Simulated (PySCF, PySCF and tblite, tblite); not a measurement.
# C5H10O: conformers and averaged spectra

Aim: find the conformers of C5H10O (`CC(C)(C)C=O`), weigh them, and average their properties.

Computed with tblite 0.8.0 (tight binding) and PySCF 2.14.0 (DFT, with response routines of our own); each step states its level. Atoms count from 0 throughout.

### 1 The starting structure

16 atoms, charge 0, multiplicity 1; geometry from: MMFF94s geometry.

Bonds of the start (Å): C0–C1 1.53, C0–H6 1.09, C0–H7 1.09, C0–H8 1.10, C1–C2 1.54, C1–C3 1.53, C1–C4 1.53, C2–H10 1.10, C2–H11 1.09, C2–H9 1.09, C3–H12 1.08, C3–H13 1.10, C3–H14 1.10, C4–H15 1.10, C4–O5 1.22.

### 2 GFN2-xTB relaxation, conformer 1

What the job is given:

```
{"job": {"xc": "GFN2-xTB", "basis": "xTB", "kind": "relax"}, "charge": 0, "multiplicity": 1}
C     -1.198700    -0.277600     0.874500
C      0.029900    -0.072500    -0.008800
C      0.947100     0.996900     0.612600
C     -0.382200     0.331700    -1.426300
C      0.839700    -1.368300    -0.086000
O      0.532200    -2.421600     0.453400
H     -0.932400    -0.575900     1.888300
H     -1.854400    -1.049800     0.471400
H     -1.787500     0.645500     0.949200
H      1.832300     1.156700     0.005800
H      0.411200     1.957700     0.687400
H      1.269400     0.710600     1.614400
H      0.487100     0.470000    -2.054000
H     -0.996900    -0.452900    -1.884000
H     -0.958400     1.266200    -1.412700
H      1.753900    -1.307700    -0.696500
```

The run is started by

```bash
> OMP_NUM_THREADS=1 python ens_run.py task.json out
```

The driver reads the study from task.json and runs its stages one after another.

Standard output:

```text
step      E/eV     max force
  0    -540.20413    1.895
  1    -540.21060    2.519
  2    -540.24378    0.216
  3    -540.24679    0.166
  4    -540.25275    0.142
  5    -540.25381    0.120
  6    -540.25546    0.071
  7    -540.25592    0.054
  8    -540.25622    0.032
  9    -540.25622    0.033
 10    -540.25629    0.025
 11    -540.25642    0.042
 12    -540.25648    0.036
 13    -540.25655    0.034
 14    -540.25668    0.024
 15    -540.25673    0.026
 16    -540.25687    0.026
 17    -540.25694    0.022
 18    -540.25699    0.012
 19    -540.25701    0.011
 20    -540.25703    0.009
 21    -540.25703    0.008
 22    -540.25704    0.009
 23    -540.25705    0.009
 24    -540.25706    0.008
 25    -540.25707    0.008
 26    -540.25707    0.009
 27    -540.25709    0.012
 28    -540.25711    0.018
 29    -540.25715    0.022
 30    -540.25720    0.019
 31    -540.25723    0.010
 32    -540.25724    0.006
 33    -540.25724    0.005
 34    -540.25725    0.005
 35    -540.25725    0.005
 36    -540.25725    0.004
```

Relaxing gained 0.053 eV and moved the atoms by 0.03 Å on average (rms).

### 3 Shieldings, conformer 1: mPW1PW91/pcSseg-1 in chloroform

What the job is given:

```
{"job": {"xc": "mPW1PW91", "basis": "pcSseg-1", "solvent": "chloroform", "kind": "nmr", "pop": true}, "charge": 0, "multiplicity": 1}
C     -1.211965    -0.277286     0.880123
C      0.025421    -0.076307     0.008584
C      0.941978     0.996132     0.609317
C     -0.375607     0.321223    -1.417046
C      0.820963    -1.359315    -0.083505
O      0.545463    -2.401372     0.438119
H     -0.921004    -0.582458     1.882198
H     -1.844583    -1.056049     0.461495
H     -1.784924     0.644372     0.945457
H      1.834595     1.127944     0.001352
H      0.415018     1.946167     0.659375
H      1.246681     0.717392     1.615634
H      0.503288     0.446082    -2.046138
H     -1.013200    -0.440581    -1.860193
H     -0.922978     1.260746    -1.398180
H      1.733254    -1.257747    -0.708001
```

Standard output:

```text
coarse grid: 12720 points
cycle   1  E = -271.5094389872  dE =  6.125e-01  |g| = 7.781e-01  |ddm| = 3.311e+00
cycle   2  E = -271.2537316298  dE =  2.557e-01  |g| = 1.405e+00  |ddm| = 1.775e+00
cycle   3  E = -271.6263591164  dE = -3.726e-01  |g| = 1.577e-01  |ddm| = 1.315e+00
cycle   4  E = -271.6319757456  dE = -5.617e-03  |g| = 4.561e-02  |ddm| = 1.629e-01
cycle   5  E = -271.6324434493  dE = -4.677e-04  |g| = 1.019e-02  |ddm| = 4.787e-02
cycle   6  E = -271.6324652951  dE = -2.185e-05  |g| = 2.860e-03  |ddm| = 8.851e-03
cycle   7  E = -271.6324669307  dE = -1.636e-06  |g| = 6.347e-04  |ddm| = 2.751e-03
final grid: 120968 points
cycle   8  E = -271.6827336877  dE = -4.494e-05  |g| = 8.949e-03  |ddm| = 4.095e-02
cycle   9  E = -271.6827054801  dE =  2.821e-05  |g| = 1.511e-02  |ddm| = 1.924e-02
cycle  10  E = -271.6827502930  dE = -4.481e-05  |g| = 1.921e-03  |ddm| = 1.216e-02
cycle  11  E = -271.6827510395  dE = -7.466e-07  |g| = 1.532e-04  |ddm| = 1.349e-03
cycle  12  E = -271.6827510442  dE = -4.615e-09  |g| = 7.868e-05  |ddm| = 2.825e-04
cycle  13  E = -271.6827510455  dE = -1.377e-09  |g| = 1.515e-05  |ddm| = 6.796e-05
cycle  14  E = -271.6827510456  dE = -4.638e-11  |g| = 3.445e-06  |ddm| = 1.388e-05
converged SCF energy = -271.6827510456

GIAO shielding tensors (ppm)
atom      isotropic    diamagn.    paramagn.     s11        s22        s33       span
  0 C      162.791     247.686     -84.895    149.161    156.259    182.953     33.792
  1 C      140.640     248.771    -108.131    116.921    142.534    162.465     45.544
  2 C      161.511     248.383     -86.872    145.365    153.366    185.802     40.437
  3 C      161.502     248.397     -86.895    145.326    153.395    185.785     40.459
  4 C      -30.536     249.803    -280.339   -129.367    -42.379     80.139    209.505
  5 O     -294.598     400.609    -695.206   -857.005   -396.436    369.649   1226.654
  6 H       30.637      31.328      -0.692     27.209     27.733     36.968      9.759
  7 H       30.629      31.331      -0.702     27.210     27.721     36.955      9.745
  8 H       30.918      31.246      -0.328     27.222     29.272     36.260      9.038
  9 H       30.384      31.088      -0.704     26.183     28.421     36.549     10.366
 10 H       30.614      31.085      -0.472     27.366     28.536     35.939      8.572
 11 H       30.905      30.939      -0.034     26.298     28.743     37.675     11.377
 12 H       30.386      31.089      -0.703     26.185     28.423     36.548     10.363
 13 H       30.909      30.941      -0.032     26.302     28.748     37.678     11.376
 14 H       30.615      31.086      -0.471     27.370     28.533     35.942      8.572
 15 H       21.904      29.756      -7.851     18.614     20.944     26.156      7.541
```

It took 20 s on 1 thread of Arm Neoverse V1, shared host.

In short: HOMO -7.36 eV, LUMO -0.54 eV; dipole 3.39 D.

### 4 Single-point energy, conformer 1: PBE0/def2-TZVP in chloroform

The job, as its differences from that of step 3:

```diff
@@ -1,2 +1,2 @@
-{"job": {"xc": "mPW1PW91", "basis": "pcSseg-1", "solvent": "chloroform", "kind": "nmr", "pop": true}, "charge": 0, "multiplicity": 1}
+{"job": {"xc": "PBE0", "basis": "def2-TZVP", "solvent": "chloroform", "kind": "sp"}, "charge": 0, "multiplicity": 1}
 C     -1.211965    -0.277286     0.880123
```

Standard output:

```text
coarse grid: 12720 points
cycle   1  E = -271.4418399806  dE =  6.011e-01  |g| = 7.838e-01  |ddm| = 2.780e+00
cycle   2  E = -271.1721006952  dE =  2.697e-01  |g| = 1.439e+00  |ddm| = 3.130e+00
cycle   3  E = -271.5595205901  dE = -3.874e-01  |g| = 1.671e-01  |ddm| = 2.495e+00
cycle   4  E = -271.5656111800  dE = -6.091e-03  |g| = 5.073e-02  |ddm| = 1.441e-01
cycle   5  E = -271.5661832599  dE = -5.721e-04  |g| = 1.124e-02  |ddm| = 4.419e-02
cycle   6  E = -271.5662095148  dE = -2.625e-05  |g| = 3.085e-03  |ddm| = 7.869e-03
cycle   7  E = -271.5662114223  dE = -1.908e-06  |g| = 6.539e-04  |ddm| = 3.728e-03
final grid: 120968 points
cycle   8  E = -271.5548176673  dE = -8.125e-05  |g| = 1.208e-02  |ddm| = 1.233e-01
cycle   9  E = -271.5547650834  dE =  5.258e-05  |g| = 2.053e-02  |ddm| = 2.383e-02
cycle  10  E = -271.5548468033  dE = -8.172e-05  |g| = 2.709e-03  |ddm| = 1.712e-02
cycle  11  E = -271.5548482261  dE = -1.423e-06  |g| = 2.735e-04  |ddm| = 2.507e-03
cycle  12  E = -271.5548482423  dE = -1.618e-08  |g| = 1.183e-04  |ddm| = 5.281e-04
cycle  13  E = -271.5548482454  dE = -3.103e-09  |g| = 2.498e-05  |ddm| = 1.125e-04
cycle  14  E = -271.5548482455  dE = -1.247e-10  |g| = 5.118e-06  |ddm| = 3.344e-05
converged SCF energy = -271.5548482455
```

Run time: 19 s. Hardware: 1 thread of Arm Neoverse V1, shared host.

This run: HOMO -7.32 eV, LUMO -0.57 eV; dipole 3.40 D.

### 5 Couplings, conformer 1: B3LYP/6-31G*+pcJ-1

The job, as its differences from that of step 4:

```diff
@@ -1,2 +1,2 @@
-{"job": {"xc": "PBE0", "basis": "def2-TZVP", "solvent": "chloroform", "kind": "sp"}, "charge": 0, "multiplicity": 1}
+{"job": {"xc": "B3LYP", "basis": {"default": "6-31G*", "H": "pcJ-1"}, "nuclei": ["H", "F", "P", "Si", "B"], "kind": "j"}, "charge": 0, "multiplicity": 1}
 C     -1.211965    -0.277286     0.880123
```

Standard output:

```text
coarse grid: 12720 points
cycle   1  E = -271.6751785348  dE =  6.018e-01  |g| = 8.523e-01  |ddm| = 3.232e+00
cycle   2  E = -271.1971802052  dE =  4.780e-01  |g| = 1.753e+00  |ddm| = 2.372e+00
cycle   3  E = -271.8204283769  dE = -6.232e-01  |g| = 2.280e-01  |ddm| = 1.831e+00
cycle   4  E = -271.8324294782  dE = -1.200e-02  |g| = 7.258e-02  |ddm| = 2.730e-01
cycle   5  E = -271.8336352113  dE = -1.206e-03  |g| = 1.577e-02  |ddm| = 7.647e-02
cycle   6  E = -271.8336905072  dE = -5.530e-05  |g| = 4.453e-03  |ddm| = 1.592e-02
cycle   7  E = -271.8336947953  dE = -4.288e-06  |g| = 9.887e-04  |ddm| = 4.628e-03
final grid: 120968 points
cycle   8  E = -271.7860190192  dE = -4.322e-05  |g| = 8.177e-03  |ddm| = 3.077e-02
cycle   9  E = -271.7859968502  dE =  2.217e-05  |g| = 1.295e-02  |ddm| = 1.756e-02
cycle  10  E = -271.7860340502  dE = -3.720e-05  |g| = 2.871e-03  |ddm| = 1.229e-02
cycle  11  E = -271.7860356834  dE = -1.633e-06  |g| = 2.249e-04  |ddm| = 2.282e-03
cycle  12  E = -271.7860356929  dE = -9.485e-09  |g| = 1.084e-04  |ddm| = 3.130e-04
cycle  13  E = -271.7860356957  dE = -2.783e-09  |g| = 1.657e-05  |ddm| = 1.020e-04
cycle  14  E = -271.7860356958  dE = -5.684e-11  |g| = 5.307e-06  |ddm| = 1.737e-05
converged SCF energy = -271.7860356958

Indirect spin-spin couplings (Hz)
  i      j    bonds     total        FC       PSO       DSO        SD
  6 H    7 H    2    -14.749   -14.381     1.862    -2.230         -
  6 H    8 H    2    -13.274   -12.841     1.972    -2.405         -
  6 H    9 H    4     -0.316     0.147     1.063    -1.527         -
  6 H   10 H    4     -0.369    -0.213     0.344    -0.501         -
  6 H   11 H    4      0.310    -0.129    -1.031     1.470         -
  6 H   12 H    4      3.415     3.954     1.341    -1.880         -
  6 H   13 H    4     -0.397     0.064     1.078    -1.539         -
  6 H   14 H    4     -0.308     0.157     1.088    -1.553         -
  6 H   15 H    4     -0.882    -0.319     1.076    -1.639         -
  7 H    8 H    2    -13.269   -12.836     1.972    -2.405         -
  7 H    9 H    4      3.416     3.954     1.341    -1.880         -
  7 H   10 H    4     -0.307     0.158     1.088    -1.553         -
  7 H   11 H    4     -0.395     0.066     1.078    -1.539         -
  7 H   12 H    4     -0.317     0.147     1.064    -1.527         -
  7 H   13 H    4      0.311    -0.128    -1.031     1.470         -
  7 H   14 H    4     -0.370    -0.213     0.344    -0.501         -
  7 H   15 H    4     -0.885    -0.319     1.078    -1.643         -
  8 H    9 H    4     -0.426     0.044     1.096    -1.566         -
  8 H   10 H    4      0.261    -0.134    -0.923     1.318         -
  8 H   11 H    4     -0.383    -0.229     0.342    -0.496         -
  8 H   12 H    4     -0.426     0.044     1.096    -1.566         -
  8 H   13 H    4     -0.384    -0.230     0.342    -0.496         -
  8 H   14 H    4      0.260    -0.135    -0.924     1.319         -
  8 H   15 H    4      1.327     1.873     1.327    -1.874         -
  9 H   10 H    2    -14.211   -13.765     1.983    -2.428         -
  9 H   11 H    2    -13.402   -12.962     1.979    -2.419         -
  9 H   12 H    4      0.338    -0.100    -0.980     1.418         -
  9 H   13 H    4     -0.391     0.063     1.100    -1.553         -
  9 H   14 H    4     -0.430    -0.283     0.362    -0.509         -
  9 H   15 H    4      0.395    -0.137    -1.061     1.593         -
 10 H   11 H    2    -14.084   -13.635     1.978    -2.427         -
 10 H   12 H    4     -0.431    -0.283     0.361    -0.508         -
 10 H   13 H    4     -0.571    -0.106     1.098    -1.563         -
 10 H   14 H    4      0.326    -0.085    -0.953     1.364         -
 10 H   15 H    4     -0.653    -0.246     1.088    -1.495         -
 11 H   12 H    4     -0.391     0.063     1.100    -1.553         -
 11 H   13 H    4      3.151     3.680     1.358    -1.887         -
 11 H   14 H    4     -0.571    -0.106     1.098    -1.563         -
 11 H   15 H    4     -0.150    -0.061     0.328    -0.418         -
 12 H   13 H    2    -13.395   -12.955     1.978    -2.418         -
 12 H   14 H    2    -14.209   -13.763     1.983    -2.428         -
 12 H   15 H    4      0.393    -0.138    -1.059     1.591         -
 13 H   14 H    2    -14.080   -13.631     1.978    -2.427         -
 13 H   15 H    4     -0.152    -0.060     0.332    -0.423         -
 14 H   15 H    4     -0.654    -0.247     1.089    -1.496         -
```

It took 25 s on 1 thread of Arm Neoverse V1, shared host.

This run: HOMO -6.82 eV, LUMO -0.58 eV; dipole 2.52 D.

### 6 Averages: properties at mPW1PW91/pcSseg-1 in chloroform

What the job is given:

```
{"job": {"study": "conf", "smiles": "CC(C)(C)C=O", "search": {"seed": 2647, "n_embed": 60, "ff_keep": 14, "window": 3.0, "nmax": 10, "temps": [180, 230, 298.15, 330, 400], "t_ref": 298.15, "order": 0.001}, "level": {"nmr": {"xc": "mPW1PW91", "basis": "pcSseg-1", "solvent": "chloroform"}, "sp": {"xc": "PBE0", "basis": "def2-TZVP", "solvent": "chloroform"}, "j": {"xc": "B3LYP", "basis": {"default": "6-31G*", "H": "pcJ-1"}, "nuclei": ["H", "F", "P", "Si", "B"]}}, "kind": "conf"}, "charge": 0, "multiplicity": 1}
C     -1.211965    -0.277286     0.880123
C      0.025421    -0.076307     0.008584
C      0.941978     0.996132     0.609317
C     -0.375607     0.321223    -1.417046
C      0.820963    -1.359315    -0.083505
O      0.545463    -2.401372     0.438119
H     -0.921004    -0.582458     1.882198
H     -1.844583    -1.056049     0.461495
H     -1.784924     0.644372     0.945457
H      1.834595     1.127944     0.001352
H      0.415018     1.946167     0.659375
H      1.246681     0.717392     1.615634
H      0.503288     0.446082    -2.046138
H     -1.013200    -0.440581    -1.860193
H     -0.922978     1.260746    -1.398180
H      1.733254    -1.257747    -0.708001
```

Standard output:

```text
conformer  sym    E(xTB)   E(DFT)   G(298.15 K)  weight  dipole/D
    1     Cs      0.000    0.000    0.000   1.0000    3.399

mean shielding (ppm) by class
class atoms           180 K      230 K   298.15 K      330 K      400 K
  0 C  0,2,3        161.935    161.935    161.935    161.935    161.935
  1 C  1             140.64     140.64     140.64     140.64     140.64
  2 C  4            -30.536    -30.536    -30.536    -30.536    -30.536
  3 O  5           -294.598   -294.598   -294.598   -294.598   -294.598
  4 H  6,7,8         30.666     30.666     30.666     30.666     30.666
  5 H  15            21.904     21.904     21.904     21.904     21.904
```

The search (ETKDG and KDG, MMFF94s, GFN2-xTB) embedded 60 structures, kept 1 distinct ones after the force field and 1 after xTB; 1 was carried on (window 3.0 kcal/mol at the search's own energies). Energies: PBE0/def2-TZVP in chloroform with D3(BJ).

The conformers at 298 K:

```
no.  group  mirror pair  ΔE xTB  ΔE DFT    ΔG  weight (%)  μ (D)  C0–C1–C4–O5 (°)     A, B, C (GHz)
  1     Cs           no    0.00    0.00  0.00       100.0   3.40                0  4.49, 2.79, 2.76
```

Energies in kcal/mol. ΔG holds xTB vibrations and rotation, symmetry numbers and mirror pairs.

Shifts against references run at the same level ($^{1}$H TMS 31.75, $^{13}$C TMS 186.7 ppm of shielding), by class of atoms, at 298 K:

```
                atoms                              environment     average  measured
                   C4                 aldehyde carbonyl carbon       217.3         –
                   C1    quaternary sp3 carbon α to a carbonyl        46.1      42.4
           C0, C2, C3                            methyl carbon        24.8      23.4
                  H15  hydrogen on an aldehyde carbonyl carbon        9.84         –
H6, H7, H8 and 6 more              hydrogen on a methyl carbon        1.08      1.08
                   O5                          aldehyde oxygen  -294.6 (σ)         –
```

Measured: solution, not stated per compound (mostly CDCl3 or CCl4); Pretsch, Buehlmann, Badertscher, Structure Determination of Organic Compounds, 4th ed. (2009).

Couplings (Hz, B3LYP/6-31G*+pcJ-1; one pair named for each class), from conformers that hold 100 % of the weight:

```
 pair  bonds  average
H6–H7      2    -13.8
```

Effective distances for nuclear Overhauser effects, ⟨r⁻⁶⟩^(−1/6) over all pairs of two classes (Å): H6···H15 3.00.

### 7 Shieldings, conformer 1: mPW1PW91/pcSseg-1

The job, as its differences from that of step 5:

```diff
@@ -1,2 +1,2 @@
-{"job": {"xc": "B3LYP", "basis": {"default": "6-31G*", "H": "pcJ-1"}, "nuclei": ["H", "F", "P", "Si", "B"], "kind": "j"}, "charge": 0, "multiplicity": 1}
+{"job": {"xc": "mPW1PW91", "basis": "pcSseg-1", "solvent": "dichloromethane", "scf": {"max_cycle": 57}, "kind": "nmr", "pop": false}, "charge": 0, "multiplicity": 2}
 C     -1.211965    -0.277286     0.880123
```

Standard output:

```text
RuntimeError: Electron number 48 and spin 1 are not consistent
Note mol.spin = 2S = Nalpha - Nbeta, not 2S+1
```

Hardware: 1 thread of Arm Neoverse V1, shared host.

**What went wrong.** Charge and multiplicity don't fit the number of electrons: an even count needs an odd multiplicity, and the reverse. Cure: mend the charge or the multiplicity.

### 8 Averages: properties at mPW1PW91/pcSseg-1 in dichloromethane (faulty)

What the job is given:

```
{"job": {"study": "conf", "smiles": "CC(C)(C)C=O", "search": {"seed": 2647, "n_embed": 60, "ff_keep": 14, "window": 3.0, "nmax": 10, "temps": [180, 230, 298.15, 330, 400], "t_ref": 298.15, "order": 0.001}, "level": {"nmr": {"xc": "mPW1PW91", "basis": "pcSseg-1", "solvent": "dichloromethane", "scf": {"max_cycle": 57}}, "sp": {"xc": "PBE0", "basis": "def2-TZVP", "solvent": "dichloromethane", "scf": {"max_cycle": 57}}, "alter": {"mult": 2}, "change": "wrong multiplicity", "top": 3}, "kind": "conf"}, "charge": 0, "multiplicity": 2}
C     -1.211965    -0.277286     0.880123
C      0.025421    -0.076307     0.008584
C      0.941978     0.996132     0.609317
C     -0.375607     0.321223    -1.417046
C      0.820963    -1.359315    -0.083505
O      0.545463    -2.401372     0.438119
H     -0.921004    -0.582458     1.882198
H     -1.844583    -1.056049     0.461495
H     -1.784924     0.644372     0.945457
H      1.834595     1.127944     0.001352
H      0.415018     1.946167     0.659375
H      1.246681     0.717392     1.615634
H      0.503288     0.446082    -2.046138
H     -1.013200    -0.440581    -1.860193
H     -0.922978     1.260746    -1.398180
H      1.733254    -1.257747    -0.708001
```

Standard output:

```text
no average
```

Wall time 0.04 s (1 thread of Arm Neoverse V1, shared host). This counts the runs that the step sums up.

No conformer has a converged result at this level, so there is no average. The input was wrong on purpose: wrong multiplicity.

### 9 Results

| quantity | value |
| --- | --- |
| conformers | 1; the first in weight is no. 1 (Cs), 100 % at 298 K |
| root-mean-square dipole | 3.40 D |
| averaged $^{13}$C shifts (mPW1PW91/pcSseg-1 in chloroform) | 217.3, 46.1, 24.8 ppm |
| averaged $^{1}$H shifts (mPW1PW91/pcSseg-1 in chloroform) | 9.84, 1.08 ppm |
| stages that failed or stayed incomplete | 2 |

The search found one conformer in the window, so the averages are its own values. Against 2 measured $^{13}$C shifts the average misses by 2.5 ppm. Against 1 measured $^{1}$H shift the average misses by 0.00 ppm. Vibration is missing from the shifts, so part of that gap is not the functional's.
